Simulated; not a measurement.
`OCC(F)(F)F` → `[CH2]` (triplet) + `OC(F)(F)F` at 600 K and 1 bar (formal loss of a carbene).

Isolated molecules relaxed with PBE0-D4/def2-TZVP; ΔE leaves out vibrations. CBS: MP2 limit from def2 TZ/QZ plus the TZ coupled-cluster correction, frozen cores. This one scheme is used for every species. Triplets are unrestricted, without spin–orbit coupling. Each species was taken in one conformer, which may not be the lowest.

| species | CCSD(T)/CBS energy (Eh) | H − E (kJ/mol) | S (J/(mol·K)) |
| --- | --- | --- | --- |
| `OCC(F)(F)F` | -452.45922 | 205.2 | 399.9 |
| `[CH2]` (triplet) | -39.09499 | 66.5 | 220.8 |
| `OC(F)(F)F` | -413.21409 | 116.8 | 349.1 |

H − E and S are ideal-gas, rigid-rotor, harmonic terms from PBE0-D4/def2-TZVP, for one conformer and one mirror image of each species, with the whole ground term of open shells counted as degenerate. 1 Eh = 2625.50 kJ/mol, R = 8.31446 J/(mol·K).

Problem. By hand: ΔE, ΔH, ΔS and ΔG.

Solution. ΔE = (-39.09499) + (-413.21409) − (-452.45922) = 0.15014 Eh = 394.2 kJ/mol. Δ(H − E) = 66.5 + 116.8 − 205.2 = -21.9, so ΔH = 372.3 kJ/mol. ΔS = 220.8 + 349.1 − 399.9 = 170.0 J/(mol·K). ΔG = 372.3 − 600 × (170.0)/1000 = 270.3 kJ/mol.

Problem. By hand: the equilibrium constant, and the temperature at which ΔG would vanish if ΔH and ΔS stayed fixed.

Solution. log₁₀ K = −ΔG/(RT ln 10) = -23.5. ΔG = 0 at ΔH/ΔS = 2190 K.

The number of gas molecules changes by +1, which sets the sign of ΔS. A doubt of 5 kJ/mol in ΔE shifts log₁₀ K by 0.4 here. Other conformers and mirror images would add mixing entropy, several J/(mol·K) or more a flexible species. A triplet takes part, so the spin changes. These are equilibria of isolated gas molecules and say nothing of rates. Largest T1 diagnostic: 0.011 (customary marks: 0.02 for closed shells, 0.045 for open ones).

Wall-clock times of runs on species here (3 to 9 atoms): PBE0-D4/def2-TZVP relaxation (3 runs), 2.4 to 16 s each; PBE0-D4/def2-TZVP vibrational analysis (3 runs), 1.9 to 60 s each. They ran on 2 to 4 threads of AMD EPYC 7R13 or AMD EPYC 9R45 (where recorded). Some hosts were shared, so the times are rough. The program was a development build.
